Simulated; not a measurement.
Born–Oppenheimer molecular dynamics of CH6AlN (9 atoms, charge 0, multiplicity 1). It starts at the highest image of a converged band. Of that band: Neighbouring images differ by up to 1.7 eV, so the band resolves the path poorly. A vibrational analysis at the climbing image gives 2 clearly imaginary modes (1313i, 48i cm⁻¹): a point of higher order. A lower path may pass nearby, or the ends, which weren't checked, may share the extra mode.

Level of theory: UKS PBE/def2-SVPD.

* ensemble: NVE (velocity Verlet)
* time step: 0.5 fs
* steps asked: 200
* starting velocities drawn for: 300 K
* seed: 9968

First frame:

```xyz
9
Properties=species:S:1:pos:R:3
Al -0.598 -0.197 -0.857
N -0.454 -1.379 0.698
H -1.748 -0.961 0.190
C 0.677 1.309 -0.602
H -0.676 -2.376 0.595
H -0.053 -1.222 1.641
H 1.577 1.167 -1.238
H 1.028 1.365 0.451
H 0.247 2.294 -0.877
```

Problem. What does the run give?

Solution. All steps were run.

- steps done: 200
- time covered: 100 fs
- mean temperature over the second half: 1424 K
- spread of the potential energy over the second half: 25.9 meV per atom
- mean potential energy of the second half above the start: -113.0 meV per atom

The conserved energy stayed within 0.25 meV per atom of its start (net change -0.045 meV per atom), so the integration is sound. The kinetic energy rose, since the run started high on the potential surface and went downhill. A run of 0.1 ps of so small a system gives no equilibrium averages. The orbitals were unrestricted but ended closed-shell.

Problem. What happens to the structure?

Solution. Between its relaxed ends the band would form N2–H3 and break Al1–H3. These pairs go: N2–H3 1.45 → 2.88 Å, Al1–H3 1.73 → 1.66 Å. In the last frame they stand as before the step (other bonds may differ from the relaxed reactants and products). It ends as one piece, CH6AlN. Pairs count as bonded within 1.25 times the sum of covalent radii (0.12 Å more for H–H). The details hang on the random start.

Problem. How do temperature and energy run in time?

Solution. 
| time (fs) | T (K) | potential energy less start (eV) | conserved less start (meV/atom) |
| --- | --- | --- | --- |
| 0 | 300 | 0.000 | 0.00 |
| 5 | 233 | 0.061 | 0.04 |
| 10 | 216 | 0.076 | 0.06 |
| 15 | 512 | -0.191 | 0.14 |
| 20 | 1562 | -1.142 | 0.06 |
| 25 | 2332 | -1.839 | 0.00 |
| 30 | 2159 | -1.681 | 0.08 |
| 35 | 1877 | -1.426 | 0.10 |
| 40 | 1750 | -1.312 | 0.02 |
| 45 | 1404 | -0.998 | 0.09 |
| 50 | 1187 | -0.802 | 0.02 |
| 55 | 996 | -0.629 | 0.03 |
| 60 | 1239 | -0.849 | 0.00 |
| 65 | 1562 | -1.141 | 0.09 |
| 70 | 1855 | -1.407 | -0.01 |
| 75 | 1581 | -1.158 | 0.12 |
| 80 | 1642 | -1.214 | 0.02 |
| 85 | 1141 | -0.758 | 0.23 |
| 90 | 1583 | -1.161 | -0.04 |
| 95 | 1342 | -0.943 | 0.07 |
| 100 | 1436 | -1.029 | -0.04 |

The run took 7.2 min on 4 threads of Arm Neoverse N1 (shared host), peak memory 0.17 GiB.
